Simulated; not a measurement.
A geometry optimisation was started from the structure below. SiH3(Me) (intended: SMILES C[SiH3]), every atom displaced at random, sigma 0.30 A.

```xyz
8

Si    -1.0613    -0.3251    -0.2148
C      0.7781    -0.2343     0.4727
H     -1.9737    -0.5587    -1.4399
H     -1.0683     2.0868    -0.3385
H     -1.5163    -0.0123     0.8060
H      1.7891    -1.2932     0.5391
H      1.6273     0.4160     0.9608
H      1.4251    -0.0792    -0.7854
```
Charge 0, spin multiplicity 1.

Describe the outcome of relaxing it with PBE/def2-TZVP, restricted.

After 10 energy evaluations the energy has fallen by 192.3 kcal/mol and the intended bonds are there. Against the start: Newly counted as bonds: Si1–H4 (2.42 → 1.50 Å), C2–H6 (1.47 → 1.10 Å), C2–H8 (1.42 → 1.10 Å). The end point (C3v): minimum.

Final geometry:
```xyz
8

Si    -0.8615     0.1869    -0.1139
C      0.9631    -0.2089     0.1273
H     -1.4385    -0.6287    -1.2289
H     -1.0509     1.6338    -0.4479
H     -1.6379    -0.1099     1.1312
H      1.1031    -1.2698     0.3784
H      1.3893     0.3936     0.9419
H      1.5333     0.0030    -0.7882
```

Bonds are judged by distance (1.2 times the sum of covalent radii, 1.32 for bridging hydrogen, 1.5 where pieces are held stiffly; atoms across a flat four-ring of two O, N, S or halogen bridges, and doubly bridged s-block atoms, are not joined).
